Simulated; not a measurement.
**Strength of the C–C bond: C3H4 → CH3 + C2H**

Species: C3H4 (propyne) `C#CC`, singlet; CH3 (methyl radical) `[CH3]`, doublet; C2H `[C]#C`, doublet. 

Shapes, held fixed at every level: PBE0-D4/def2-TZVP. Programs: an electronic-structure code. The zero-point and thermal change to 298 K, harmonic and unscaled (PBE0-D4/def2-TZVP), is -21.4 kJ/mol.

```json
{"level": "PBE-D4/def2-TZVPP", "kind": "GGA", "ΔH(298 K) (kJ/mol)": "+544.1", "core time (sum over the molecules)": "8 s"}
{"level": "r2SCAN-D4/def2-TZVPP", "kind": "meta-GGA", "ΔH(298 K) (kJ/mol)": "+510.0", "core time (sum over the molecules)": "11 s"}
{"level": "B3LYP-D4/def2-TZVPP", "kind": "global hybrid", "ΔH(298 K) (kJ/mol)": "+529.1", "core time (sum over the molecules)": "7.4 s"}
{"level": "PBE0-D4/def2-TZVPP", "kind": "global hybrid", "ΔH(298 K) (kJ/mol)": "+538.0", "core time (sum over the molecules)": "5.2 s"}
{"level": "wB97M-V/def2-TZVPP", "kind": "range-separated hybrid", "ΔH(298 K) (kJ/mol)": "+547.3", "core time (sum over the molecules)": "25 s"}
{"level": "wB97X-V/def2-TZVPP", "kind": "range-separated hybrid", "ΔH(298 K) (kJ/mol)": "+548.2", "core time (sum over the molecules)": "20 s"}
{"level": "B2PLYP/def2-TZVPP", "kind": "double hybrid", "ΔH(298 K) (kJ/mol)": "+530.4", "core time (sum over the molecules)": "7.5 s"}
```

B2PLYP/def2-TZVPP gives ΔH(298 K) = +530.4 kJ/mol; the levels span +510.0 to +548.2. The median of the levels is +538.0. No measured value is set beside it here. Spin contamination: C2H (⟨S²⟩ up to 1.11). Open shells run unrestricted unless RO is named. Core time is wall time times threads, on shared x86 and Arm servers, and rough.

Cost: 24 timed runs behind this (inputs of 3 to 7 atoms) needed 0.35 to 21 s of wall time each (median 1.2 s), on 2 to 4 threads of Arm Neoverse V1 (where recorded). Of these: PBE-D4/def2-TZVPP single point (3 runs), 0.45 to 2.2 s each; PBE0-D4/def2-TZVP vibrational analysis (3 runs), 3.1 to 21 s each. Each time covers all that its run computed. Some hosts were shared, so the times are rough. The program was a development build.
